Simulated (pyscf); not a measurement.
# Four-centre exchange: HO–B(Cl)–Cl + borane (BH₃) → H₂B–O–B(Cl)–Cl + hydrogen (H₂)

Gas phase, singlet surface, charge 0. Bonds broken: O1–H5, B6–H7. Bonds formed: O1–B6, H5–H7. Single points on ωB97X-D3(BJ)/def2-SVP structures (PySCF, gas phase).

Transition state (Å):

```xyz
9

O     -0.9373     0.1855     0.3411
B     -1.8314    -0.8221     0.2736
Cl    -2.3872    -1.3750    -1.2906
Cl    -2.4435    -1.5430     1.7486
H      0.0895     0.5681     0.7748
B      0.1615     0.7778    -0.6868
H      0.9685     1.0297     0.3316
H      0.6493    -0.0962    -1.3596
H     -0.2014     1.8264    -1.1570
```

One imaginary mode, 1417i cm⁻¹; descent along it reached the two sides named, in the forms told below.

```
bond   change  reactant side (Å)  saddle  product side
-----  ------  -----------------  ------  ------------
O1–H5  breaks              0.967   1.179           3.0
B6–H7  breaks              1.218   1.324           3.2
O1–B6   forms              1.787   1.617         1.360
H5–H7   forms              2.337   1.087         0.760
```

Electronic energies relative to the separated reactants (kcal/mol):

| level | barrier | reaction energy | reverse barrier |
|---|---|---|---|
| ωB97X-D3(BJ)/def2-TZVP | 13.7 | -22.5 | 36.1 |
| PBE/def2-TZVP | 6.7 | -24.3 | 30.9 |
| r²SCAN/def2-TZVP | 8.8 | -24.7 | 33.5 |
| B3LYP-D3(BJ)/def2-TZVP | 13.0 | -24.7 | 37.7 |
| PBE0-D3(BJ)/def2-TZVP | 9.0 | -23.1 | 32.1 |
| M06-2X/def2-TZVP | 12.6 | -24.8 | 37.4 |
| ωB97M-D3(BJ)/def2-TZVP | 13.2 | -22.7 | 35.8 |
| HF/def2-TZVP | 33.9 | -19.3 | 53.2 |

With ωB97M-D3(BJ)/def2-TZVP energies and thermal terms (ideal gas, 1 atm, RRHO with modes under 100 cm⁻¹ raised to 100, one conformer, R ln 2 for chiral ones without a mode under 150 cm⁻¹), in kcal/mol:

```json
[
 {"T (K)": "298", "ΔH‡": "12.5", "ΔG‡": "22.5", "ΔH": "-25.1", "ΔG": "-23.5"},
 {"T (K)": "600", "ΔH‡": "12.4", "ΔG‡": "32.7", "ΔH": "-24.0", "ΔG": "-22.4"},
 {"T (K)": "900", "ΔH‡": "12.8", "ΔG‡": "42.7", "ΔH": "-23.2", "ΔG": "-21.8"},
 {"T (K)": "1200", "ΔH‡": "13.5", "ΔG‡": "52.6", "ΔH": "-22.6", "ΔG": "-21.4"}
]
```

On the reactant side the descent ends in an adduct with a B–O contact, 8.6 kcal/mol under the separated species and 22.2 kcal/mol under the saddle at ωB97X-D3(BJ)/def2-TZVP. What is counted as formed (B–O) is already present as a longer contact in the reactant adduct; forming that adduct is a step of its own. One saddle was located; it need not be the lowest between these sides.
